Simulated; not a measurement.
Reaction (isomerisation): `CCCC(C)CCC` → `CC(C)C(C)C(C)C`

Gas-phase electronic energies from the program, PBE0-D4/def2-TZVP geometries. CBS: MP2 limit from def2 TZ/QZ plus the TZ coupled-cluster correction, frozen cores. Functionals use def2-TZVPP. B3LYP here is the variant with VWN-RPA as its local correlation; programs differ in this. HSE06 is defined as in plane-wave codes. Each species was taken in one conformer, which may not be the lowest.

| level | ΔE (kcal/mol) | difference from CCSD(T)/CBS |
| --- | --- | --- |
| LDA (SPW92) | 0.2 | -0.7 |
| r2SCAN0-D4 | 1.7 | 0.8 |
| HSE06-D4 | 2.0 | 1.1 |
| BHLYP-D4 | 2.2 | 1.3 |
| CAM-B3LYP-D4 | 1.9 | 1.0 |
| revPBE | 4.7 | 3.8 |
| B3LYP | 4.2 | 3.3 |
| BHLYP | 3.9 | 3.0 |
| CAM-B3LYP | 3.3 | 2.4 |
| CCSD/def2-SVP | 1.8 | 0.9 |
| MP2/def2-TZVPP | 0.1 | -0.8 |
| SCS-MP2/def2-TZVPP | 1.1 | 0.2 |
| MP2/def2-QZVPP | 0.2 | -0.7 |
| SCS-MP2/def2-QZVPP | 1.3 | 0.4 |
| HF/CBS(def2) | 5.6 | 4.7 |
| MP2/CBS(def2) | 0.3 | -0.6 |
| CCSD(T)/CBS | 0.9 | 0 |

Largest T1 diagnostic among the species: 0.009.

The D4 term adds −2.4 kcal/mol with B3LYP and −1.3 kcal/mol with PBE0; it sums over pairs of atoms, weighted by their polarisabilities, and B3LYP, whose exchange is more repulsive, gets the larger term. Leaving LDA and LC-ωPBE aside and taking each functional with its dispersion term where it has one, the values, not all of them listed here, spread over 1.8 kcal/mol, from revPBE-D4 to B2PLYP. LDA lies −3.0 kcal/mol from PBE without D4. In def2-TZVPP, CCSD(T) changes the Hartree–Fock value by −4.8 kcal/mol (the triples alone add −0.8 kcal/mol) and MP2 changes it by −5.5 kcal/mol.

CCSD(T)/CBS has its own doubt, a few kJ/mol and more with outer-core shells, so smaller differences from it don't rank the levels.

Wall times of runs on species here (26 atoms): BHLYP-D4/def2-TZVPP single point (2 runs), 1.7 to 1.8 s each; CAM-B3LYP-D4/def2-TZVPP single point (2 runs), 1.9 to 2.2 s each; revPBE-D4/def2-TZVPP single point (2 runs), 2 to 2.9 s each; CCSD(T)/def2-SVP single point (2 runs), 2.2 to 5 s each; MP2/def2-QZVPP single point (2 runs), 5 to 6 s each; CCSD(T)/def2-TZVPP single point (2 runs), 22 to 27 s each. They ran on one NVIDIA H100 GPU, with 6 threads (processor not recorded). Some GPUs were shared with other jobs. The program was a development build.
